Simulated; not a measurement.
**BClH2: molecular dynamics**

Aim: follow the molecule's vibrations and see whether its bonds hold. The start is relaxed first. Runs: 100 steps of 0.25 fs under a Nosé-Hoover thermostat, set from 300 K to 600 K by a schedule; 100 steps of 0.25 fs under a Nosé-Hoover thermostat at 300 K; 100 steps of 0.25 fs at constant energy (fourth-order Milne integrator), with velocities drawn for 300 K. SMILES of the start: BCl.

Method: RKS PBE/def2-SVP.

### Step 1. The starting structure

Bond lengths: B1–Cl2 1.860 Å, B1–H3 1.190 Å, B1–H4 1.190 Å. Angles: Cl2–B1–H3 120.0°, Cl2–B1–H4 120.0°, H3–B1–H4 120.0°.

Structure file:

```xyz
4

B     0.0000    0.0000    0.0000
Cl    0.0000    0.0000    1.8600
H     1.0305    0.0000   -0.5950
H    -1.0305    0.0000   -0.5950
```

### Step 2. Relaxing the start

Contents of input.yaml:

```yaml
crystal:
  periodic: [false, false, false]
  atoms:
    - { symbol: B, position_ang: [0.0, 0.0, 0.0] }
    - { symbol: Cl, position_ang: [0.0, 0.0, 1.86] }
    - { symbol: H, position_ang: [1.0305, 0.0, -0.595] }
    - { symbol: H, position_ang: [-1.0305, 0.0, -0.595] }
basis:
  gaussian: { orbitals: def2-SVP }
hamiltonian:
  xc: pbe
relax:
  f_tol: 0.02
  max_steps: 40
```

Started as:

```
dft run input.yaml --threads 1 --pin off --max-ram 2048MiB --backend cpu --events-out ev --progress --plain --runs-dir out
```

The log of the run (excerpt; [...] marks lines left out):

```text
Warning: RAYON_NUM_THREADS=1 ignored (pool sized by the plan → 1); use --threads N
[...]
Functional definition: PBE
[...]
465 factors; their error is unknown
[...]
mean field -13220.74576712 eV, -485.8534455984 hartree, gradient 2.4e-5 eV, S^2 0.000000; 0 other end points of the search recorded, 0 dependent functions left out
[...]
reference -13220.74579079 eV, -485.8534464682 hartree; 12, 12 occupied and 30, 30 virtual orbitals, 465 factors
relax step   1: F+E_penalty+E_count = -13220.74576712 eV  Δ(F+E_penalty+E_count) = +0.000e0 eV  max|allowed force component| = 2.145e0 eV/Å  Δτ_max = 0.0000 Å  (23 SCF iters, accepted)
[...]
relax step   4: F+E_penalty+E_count = -13220.90417272 eV  Δ(F+E_penalty+E_count) = -1.008e-3 eV  max|allowed force component| = 3.875e-2 eV/Å  Δτ_max = 0.0067 Å  (23 SCF iters, accepted)
[...]
relax step   5: F+E_penalty+E_count = -13220.90424906 eV  Δ(F+E_penalty+E_count) = -7.634e-5 eV  max|allowed force component| = 1.300e-4 eV/Å  Δτ_max = 0.0024 Å  (17 SCF iters, accepted)
465 factors; their error is unknown
mean field -13220.90424906 eV, -485.8592697020 hartree, gradient 7.8e-5 eV, S^2 0.000000; 1 other end points of the search recorded, 0 dependent functions left out
[...]
reference -13220.90427303 eV, -485.8592705831 hartree; 12, 12 occupied and 30, 30 virtual orbitals, 465 factors
Total energy: -13220.90427303 eV, -485.8592705831 hartree
Atom 0 at    -0.000000     0.000000     0.016160 Å, force    -0.000000    -0.000000    -0.000130 eV/Å
Atom 1 at     0.000000    -0.000000     1.762314 Å, force     0.000000     0.000000    -0.000087 eV/Å
Atom 2 at     1.068996    -0.000000    -0.554237 Å, force     0.000022     0.000000     0.000108 eV/Å
Atom 3 at    -1.068996    -0.000000    -0.554237 Å, force    -0.000022     0.000000     0.000108 eV/Å
Dipole moment:    -0.000000    -0.000000    -0.042037 e Å
```

Run time: 2.9 s. Hardware: 1 thread of Arm Neoverse V2, shared host; peak memory 0.096 GiB.

Step by step:

| step | energy from step 1 (eV) | largest force component (eV/Å) |
| --- | --- | --- |
| 1 | 0.0000 | 2.1452 |
| 2 | -0.1285 | 1.1521 |
| 3 | -0.1574 | 0.0747 |
| 4 | -0.1584 | 0.0388 |
| 5 | -0.1585 | 0.0001 |

Step 1 is the start.

After: Bond lengths: B1–Cl2 1.746 Å, B1–H3 1.212 Å, B1–H4 1.212 Å. Angles: Cl2–B1–H3 118.1°, Cl2–B1–H4 118.1°, H3–B1–H4 123.8°.

### Step 3. Run 1

100 steps of 0.25 fs under a Nosé-Hoover thermostat, set from 300 K to 600 K by a schedule, from the relaxed start.

Contents of input.yaml:

```yaml
crystal:
  periodic: [false, false, false]
  atoms:
    - { symbol: B, position_ang: [0.0, 0.0, 0.01616] }
    - { symbol: Cl, position_ang: [0.0, 0.0, 1.762314] }
    - { symbol: H, position_ang: [1.068996, 0.0, -0.554237] }
    - { symbol: H, position_ang: [-1.068996, 0.0, -0.554237] }
basis:
  gaussian: { orbitals: def2-SVP }
hamiltonian:
  xc: pbe
md:
  timestep: 0.25
  n_steps: 100
  ensemble: nvt_nose_hoover
  temperature: 300.0
  initial_velocities: maxwell_boltzmann
  seed: 132506
  nose_hoover: { tau: 100.0, chain_length: 3 }
  temperature_schedule:
    - { n_steps: 25, end_temperature: 300.0 }
    - { n_steps: 75, end_temperature: 600.0 }
```

Started as:

```
dft run input.yaml --threads 1 --pin off --max-ram 2048MiB --backend cpu --events-out ev --progress --plain --runs-dir out
```

The log of the run (excerpt; [...] marks lines left out):

```text
Warning: RAYON_NUM_THREADS=1 ignored (pool sized by the plan → 1); use --threads N
[...]
[... 1 set-up line as earlier in the session ...]
[...]
465 factors; their error is unknown
[...]
mean field -13220.90424906 eV, -485.8592697021 hartree, gradient 2.3e-5 eV, S^2 0.000000; 0 other end points of the search recorded, 0 dependent functions left out
[...]
reference -13220.90427303 eV, -485.8592705831 hartree; 12, 12 occupied and 30, 30 virtual orbitals, 465 factors
md step     0: t =     0.00 fs  T =   300.0 K (target 300.0 K)  F+E_penalty+E_count = -13220.90424906 eV  E_kin = 0.077556 eV  conserved = -13220.82669306 eV  (23 SCF iters)
[...]
md step    12: t =     3.00 fs  T =    98.5 K (target 300.0 K)  F+E_penalty+E_count = -13220.85196322 eV  E_kin = 0.025459 eV  conserved = -13220.82650991 eV  (16 SCF iters)
[...]
md step    24: t =     6.00 fs  T =   209.3 K (target 300.0 K)  F+E_penalty+E_count = -13220.88074575 eV  E_kin = 0.054118 eV  conserved = -13220.82667934 eV  (23 SCF iters)
[...]
md step    36: t =     9.00 fs  T =    12.7 K (target 342.0 K)  F+E_penalty+E_count = -13220.82971054 eV  E_kin = 0.003285 eV  conserved = -13220.82652869 eV  (18 SCF iters)
[...]
md step    48: t =    12.00 fs  T =   161.1 K (target 390.0 K)  F+E_penalty+E_count = -13220.86812161 eV  E_kin = 0.041643 eV  conserved = -13220.82663481 eV  (24 SCF iters)
md step    49: t =    12.25 fs  T =   179.7 K (target 394.0 K)  F+E_penalty+E_count = -13220.87293308 eV  E_kin = 0.046455 eV  conserved = -13220.82665023 eV  (23 SCF iters)
```

### Step 4. More of the same log: dynamics from the start

Output, continued (excerpt; [...] marks lines left out):

```text
md step    50: t =    12.50 fs  T =   195.1 K (target 398.0 K)  F+E_penalty+E_count = -13220.87691133 eV  E_kin = 0.050437 eV  conserved = -13220.82666345 eV  (23 SCF iters)
[...]
md step    62: t =    15.50 fs  T =   108.7 K (target 446.0 K)  F+E_penalty+E_count = -13220.85421994 eV  E_kin = 0.028099 eV  conserved = -13220.82652749 eV  (18 SCF iters)
[...]
md step    74: t =    18.50 fs  T =   278.3 K (target 494.0 K)  F+E_penalty+E_count = -13220.89794170 eV  E_kin = 0.071940 eV  conserved = -13220.82667927 eV  (23 SCF iters)
[...]
md step    86: t =    21.50 fs  T =   134.7 K (target 542.0 K)  F+E_penalty+E_count = -13220.86027441 eV  E_kin = 0.034822 eV  conserved = -13220.82655888 eV  (20 SCF iters)
[...]
md step    98: t =    24.50 fs  T =   147.8 K (target 590.0 K)  F+E_penalty+E_count = -13220.86348698 eV  E_kin = 0.038214 eV  conserved = -13220.82660072 eV  (21 SCF iters)
[...]
md step    99: t =    24.75 fs  T =   162.9 K (target 594.0 K)  F+E_penalty+E_count = -13220.86738235 eV  E_kin = 0.042124 eV  conserved = -13220.82661691 eV  (20 SCF iters)
[...]
md step   100: t =    25.00 fs  T =   176.8 K (target 598.0 K)  F+E_penalty+E_count = -13220.87095598 eV  E_kin = 0.045715 eV  conserved = -13220.82663296 eV  (23 SCF iters)
Total energy: -13220.87098017 eV, -485.8580470930 hartree
Atom 0 at    -0.011118     0.011169     0.021373 Å, force     0.249868    -0.438505    -0.545807 eV/Å
Atom 1 at     0.002431    -0.000860     1.760760 Å, force    -0.217667     0.099717     0.166308 eV/Å
Atom 2 at     1.105833    -0.048014    -0.496034 Å, force    -0.466066     0.167786    -0.005789 eV/Å
Atom 3 at    -1.072086    -0.041539    -0.613688 Å, force     0.433866     0.171001     0.385288 eV/Å
Dipole moment:    -0.008389     0.012696    -0.029827 e Å
```

It took 44 s on 1 thread of Arm Neoverse V2, shared host; peak memory 0.08 GiB.

### Step 5. The trajectory

The trajectory, every 4 steps (energies from step 0):

| time (fs) | T (K) | potential energy change (meV/atom) | conserved energy change (meV/atom) |
| --- | --- | --- | --- |
| 0.0 | 300 | 0.0 | 0.00 |
| 1.0 | 256 | 2.8 | 0.01 |
| 2.0 | 161 | 9.0 | 0.03 |
| 3.0 | 98 | 13.1 | 0.05 |
| 4.0 | 121 | 11.6 | 0.03 |
| 5.0 | 185 | 7.4 | 0.01 |
| 6.0 | 209 | 5.9 | 0.00 |
| 7.0 | 162 | 9.0 | 0.01 |
| 8.0 | 77 | 14.5 | 0.03 |
| 9.0 | 13 | 18.6 | 0.04 |
| 10.0 | 11 | 18.7 | 0.04 |
| 11.0 | 74 | 14.7 | 0.03 |
| 12.0 | 161 | 9.0 | 0.01 |
| 13.0 | 213 | 5.7 | 0.00 |
| 14.0 | 194 | 6.9 | 0.01 |
| 15.0 | 131 | 11.0 | 0.03 |
| 16.0 | 105 | 12.8 | 0.04 |
| 17.0 | 159 | 9.3 | 0.03 |
| 18.0 | 247 | 3.6 | 0.01 |
| 19.0 | 291 | 0.8 | 0.00 |
| 20.0 | 257 | 3.0 | 0.01 |
| 21.0 | 175 | 8.3 | 0.03 |
| 22.0 | 103 | 13.1 | 0.04 |
| 23.0 | 82 | 14.5 | 0.04 |
| 24.0 | 118 | 12.1 | 0.03 |
| 25.0 | 177 | 8.3 | 0.02 |

time (fs), T (K) and a bar:
```
      0.0        300 ##############################
      1.0        256 ##########################
      2.2        139 ##############
      3.2         96 #########
      4.2        137 #############
      5.5        206 ####################
      6.5        194 ###################
      7.5        120 ############
      8.8         24 ##
      9.8          5 
     10.8         54 #####
     12.0        161 ################
     13.0        213 #####################
     14.2        179 ##################
     15.2        118 ############
     16.2        111 ###########
     17.5        204 ####################
     18.5        278 ############################
     19.5        283 ############################
     20.8        197 ####################
     21.8        117 ###########
     22.8         81 ########
     24.0        118 ###########
     25.0        177 #################
```

### Step 6. Frames from the trajectory

Positions (Å) and forces (eV/Å):

```xyz
4
time_fs=3.0 T=98 dE=0.0523
B     0.004   -0.006    0.010    0.857    0.178    0.942
Cl   -0.001    0.000    1.764    0.135   -0.054   -0.134
H     1.041    0.023   -0.587    0.359   -0.076   -0.062
H    -1.032    0.023   -0.498   -1.351   -0.049   -0.746
4
time_fs=6.2 T=204 dE=0.0250
B     0.014   -0.010    0.010   -0.575    0.379    0.142
Cl   -0.003    0.001    1.764    0.252   -0.093   -0.180
H     1.040    0.040   -0.626    0.148   -0.140    0.140
H    -1.093    0.043   -0.497    0.175   -0.146   -0.102
4
time_fs=9.5 T=3 dE=0.0771
B     0.019   -0.011    0.012   -1.256    0.460   -0.523
Cl   -0.003    0.001    1.765    0.296   -0.099   -0.194
H     1.052    0.043   -0.651   -0.228   -0.165    0.401
H    -1.144    0.048   -0.509    1.188   -0.197    0.315
4
time_fs=12.5 T=195 dE=0.0273
B     0.014   -0.008    0.010   -0.458    0.323   -0.066
Cl   -0.003    0.001    1.765    0.269   -0.076   -0.202
H     1.048    0.032   -0.640   -0.109   -0.123    0.319
H    -1.099    0.036   -0.497    0.298   -0.123   -0.051
4
time_fs=15.5 T=109 dE=0.0500
B     0.006   -0.003    0.009    0.785    0.095    0.907
Cl   -0.002    0.000    1.764    0.177   -0.029   -0.195
H     1.037    0.011   -0.604    0.326   -0.041    0.007
H    -1.036    0.014   -0.493   -1.288   -0.025   -0.719
4
time_fs=18.8 T=287 dE=0.0041
B     0.003    0.004    0.013   -0.203   -0.130    0.266
Cl    0.000    0.000    1.763    0.038    0.033   -0.087
H     1.053   -0.016   -0.563    0.296    0.047   -0.104
H    -1.065   -0.013   -0.546   -0.131    0.050   -0.074
4
time_fs=22.0 T=103 dE=0.0523
B    -0.002    0.009    0.020   -0.616   -0.368   -0.779
Cl    0.001   -0.001    1.762   -0.106    0.080    0.076
H     1.093   -0.038   -0.530   -0.336    0.132    0.053
H    -1.111   -0.035   -0.608    1.058    0.157    0.651
4
time_fs=25.0 T=177 dE=0.0333
B    -0.011    0.011    0.021    0.250   -0.439   -0.546
Cl    0.002   -0.001    1.761   -0.218    0.100    0.166
H     1.106   -0.048   -0.496   -0.466    0.168   -0.006
H    -1.072   -0.042   -0.614    0.434    0.171    0.385
```

Reading of run 1. Under a schedule from 300 to 600 K over 25 fs, the atoms average 118 K over the last tenth of the run. Such a rate, of order 10^16 K/s, is far beyond any furnace or quench, and the atoms lag the set-point. The conserved energy strays from its start by at most 0.05 meV/atom, 0.5 % of the mean kinetic energy, so a step of 0.25 fs is short enough over this time. No bond forms or breaks.

### Step 7. Run 2

100 steps of 0.25 fs under a Nosé-Hoover thermostat at 300 K, from the relaxed start.

input.yaml, as its differences from that of step 3:

```diff
@@ -17,6 +17,3 @@
   initial_velocities: maxwell_boltzmann
-  seed: 132506
-  nose_hoover: { tau: 100.0, chain_length: 3 }
-  temperature_schedule:
-    - { n_steps: 25, end_temperature: 300.0 }
-    - { n_steps: 75, end_temperature: 600.0 }
+  seed: 494612
+  nose_hoover: { tau: 50.0, chain_length: 3 }
```

Started as:

```
dft run input.yaml --threads 1 --pin off --max-ram 2048MiB --backend cpu --events-out ev --progress --plain --runs-dir out
```

The log of the run (excerpt; [...] marks lines left out):

```text
Warning: RAYON_NUM_THREADS=1 ignored (pool sized by the plan → 1); use --threads N
[...]
[... 1 set-up line as earlier in the session ...]
[...]
465 factors; their error is unknown
[...]
mean field -13220.90424906 eV, -485.8592697021 hartree, gradient 2.3e-5 eV, S^2 0.000000; 0 other end points of the search recorded, 0 dependent functions left out
[...]
reference -13220.90427303 eV, -485.8592705831 hartree; 12, 12 occupied and 30, 30 virtual orbitals, 465 factors
md step     0: t =     0.00 fs  T =   300.0 K  F+E_penalty+E_count = -13220.90424906 eV  E_kin = 0.077556 eV  conserved = -13220.82669306 eV  (23 SCF iters)
[...]
md step    12: t =     3.00 fs  T =   127.1 K  F+E_penalty+E_count = -13220.85942279 eV  E_kin = 0.032867 eV  conserved = -13220.82657749 eV  (17 SCF iters)
[...]
md step    24: t =     6.00 fs  T =   147.3 K  F+E_penalty+E_count = -13220.86459425 eV  E_kin = 0.038089 eV  conserved = -13220.82665093 eV  (21 SCF iters)
[...]
md step    36: t =     9.00 fs  T =    44.2 K  F+E_penalty+E_count = -13220.83762981 eV  E_kin = 0.011433 eV  conserved = -13220.82658618 eV  (17 SCF iters)
[...]
md step    48: t =    12.00 fs  T =   146.8 K  F+E_penalty+E_count = -13220.86399920 eV  E_kin = 0.037948 eV  conserved = -13220.82664769 eV  (20 SCF iters)
md step    49: t =    12.25 fs  T =   167.8 K  F+E_penalty+E_count = -13220.86939804 eV  E_kin = 0.043389 eV  conserved = -13220.82666218 eV  (20 SCF iters)
md step    50: t =    12.50 fs  T =   186.6 K  F+E_penalty+E_count = -13220.87420535 eV  E_kin = 0.048250 eV  conserved = -13220.82667379 eV  (20 SCF iters)
```

### Step 8. The output, continued: dynamics from the start

The log, continued (excerpt; [...] marks lines left out):

```text
md step    51: t =    12.75 fs  T =   202.5 K  F+E_penalty+E_count = -13220.87822879 eV  E_kin = 0.052338 eV  conserved = -13220.82668198 eV  (24 SCF iters)
[...]
md step    63: t =    15.75 fs  T =   158.3 K  F+E_penalty+E_count = -13220.86573871 eV  E_kin = 0.040927 eV  conserved = -13220.82659069 eV  (20 SCF iters)
[...]
md step    75: t =    18.75 fs  T =   225.6 K  F+E_penalty+E_count = -13220.88223001 eV  E_kin = 0.058321 eV  conserved = -13220.82663767 eV  (21 SCF iters)
[...]
md step    87: t =    21.75 fs  T =   176.6 K  F+E_penalty+E_count = -13220.86801607 eV  E_kin = 0.045651 eV  conserved = -13220.82662639 eV  (26 SCF iters)
[...]
md step    99: t =    24.75 fs  T =   113.1 K  F+E_penalty+E_count = -13220.85083240 eV  E_kin = 0.029236 eV  conserved = -13220.82660941 eV  (20 SCF iters)
[...]
md step   100: t =    25.00 fs  T =   126.4 K  F+E_penalty+E_count = -13220.85420996 eV  E_kin = 0.032679 eV  conserved = -13220.82662539 eV  (23 SCF iters)
Total energy: -13220.85423381 eV, -485.8574316758 hartree
Atom 0 at    -0.009173    -0.017705     0.018715 Å, force     0.293171     0.574625     0.366219 eV/Å
Atom 1 at     0.001840     0.001493     1.761887 Å, force    -0.174357    -0.158264     0.036927 eV/Å
Atom 2 at     1.047770     0.071794    -0.515403 Å, force     0.577495    -0.206761    -0.282908 eV/Å
Atom 3 at    -1.014097     0.065566    -0.605436 Å, force    -0.696310    -0.209600    -0.120238 eV/Å
Dipole moment:    -0.007610    -0.020642    -0.042755 e Å
```

Run time: 47 s. Hardware: 1 thread of Arm Neoverse V2, shared host; peak memory 0.08 GiB.

### Step 9. Frames and traces

The trajectory, every 6 steps (energies from step 0):

| time (fs) | T (K) | potential energy change (meV/atom) | conserved energy change (meV/atom) |
| --- | --- | --- | --- |
| 0.0 | 300 | 0.0 | 0.00 |
| 1.5 | 234 | 4.3 | 0.01 |
| 3.0 | 127 | 11.2 | 0.03 |
| 4.5 | 104 | 12.7 | 0.03 |
| 6.0 | 147 | 9.9 | 0.01 |
| 7.5 | 136 | 10.7 | 0.01 |
| 9.0 | 44 | 16.7 | 0.03 |
| 10.5 | 30 | 17.6 | 0.03 |
| 12.0 | 147 | 10.1 | 0.01 |
| 13.5 | 228 | 4.9 | 0.00 |
| 15.0 | 190 | 7.5 | 0.02 |
| 16.5 | 142 | 10.7 | 0.03 |
| 18.0 | 183 | 8.2 | 0.02 |
| 19.5 | 259 | 3.4 | 0.01 |
| 21.0 | 234 | 5.3 | 0.01 |
| 22.5 | 117 | 13.0 | 0.03 |
| 24.0 | 82 | 15.3 | 0.03 |
| 25.0 | 126 | 12.5 | 0.02 |

time (fs), T (K) and a bar:
```
      0.0        300 ##############################
      1.0        268 ###########################
      2.2        176 #################
      3.2        116 ##########
      4.2        100 #########
      5.5        132 ############
      6.5        155 ###############
      7.5        136 #############
      8.8         59 ####
      9.8         17 
     10.8         43 ###
     12.0        147 ##############
     13.0        215 #####################
     14.2        220 #####################
     15.2        179 #################
     16.2        145 ##############
     17.5        159 ###############
     18.5        211 #####################
     19.5        259 ##########################
     20.8        248 ########################
     21.8        177 #################
     22.8        101 #########
     24.0         82 #######
     25.0        126 ############
```

### Step 10. Frames from the trajectory

Positions (Å) and forces (eV/Å):

```xyz
4
time_fs=3.0 T=127 dE=0.0448
B     0.004    0.009    0.014    0.145   -0.373   -0.481
Cl   -0.001   -0.001    1.763    0.104    0.081   -0.028
H     1.111   -0.037   -0.583   -0.891    0.151    0.422
H    -1.115   -0.037   -0.520    0.641    0.140    0.087
4
time_fs=6.2 T=152 dE=0.0383
B     0.009    0.016    0.009   -0.213   -0.599    0.168
Cl   -0.002   -0.001    1.763    0.192    0.144   -0.085
H     1.082   -0.062   -0.580   -0.318    0.231    0.121
H    -1.109   -0.064   -0.478    0.339    0.224   -0.204
4
time_fs=9.5 T=22 dE=0.0723
B     0.013    0.017    0.005   -0.681   -0.533    1.197
Cl   -0.003   -0.001    1.763    0.233    0.161   -0.127
H     1.028   -0.066   -0.568    0.944    0.174   -0.508
H    -1.075   -0.069   -0.457   -0.496    0.198   -0.562
4
time_fs=12.5 T=187 dE=0.0300
B     0.011    0.013    0.010   -0.253   -0.471    0.505
Cl   -0.002   -0.001    1.763    0.208    0.125   -0.087
H     1.045   -0.053   -0.592    0.298    0.175   -0.068
H    -1.077   -0.055   -0.484   -0.253    0.170   -0.349
4
time_fs=15.5 T=168 dE=0.0359
B     0.006    0.006    0.019    0.070   -0.261   -0.767
Cl   -0.002    0.000    1.763    0.139    0.057    0.002
H     1.085   -0.025   -0.622   -0.711    0.106    0.578
H    -1.098   -0.027   -0.538    0.502    0.099    0.187
4
time_fs=18.8 T=226 dE=0.0220
B     0.002   -0.004    0.023   -0.046    0.134   -0.846
Cl    0.000    0.000    1.762    0.039   -0.029    0.048
H     1.071    0.015   -0.604   -0.406   -0.053    0.434
H    -1.078    0.012   -0.582    0.414   -0.052    0.363
4
time_fs=22.0 T=155 dE=0.0418
B    -0.003   -0.013    0.020   -0.283    0.401    0.330
Cl    0.001    0.001    1.762   -0.075   -0.111    0.023
H     1.025    0.050   -0.547    0.902   -0.133   -0.327
H    -1.024    0.047   -0.595   -0.544   -0.157   -0.027
4
time_fs=25.0 T=126 dE=0.0500
B    -0.009   -0.018    0.019    0.293    0.575    0.366
Cl    0.002    0.002    1.762   -0.174   -0.158    0.037
H     1.048    0.072   -0.515    0.578   -0.207   -0.283
H    -1.014    0.066   -0.605   -0.696   -0.210   -0.120
```

Reading of run 2. Against a set 300 K the second half averages 178 K with a spread of 56 K; 9 meV/atom has gone into potential energy, and a thermostat that acts over some 50 fs has not made it up in 25 fs. The conserved energy strays from its start by at most 0.04 meV/atom, 0.4 % of the mean kinetic energy, which is good for a step of 0.25 fs. The bonding pattern survives the run.

(Continued in part 2 of 2.)
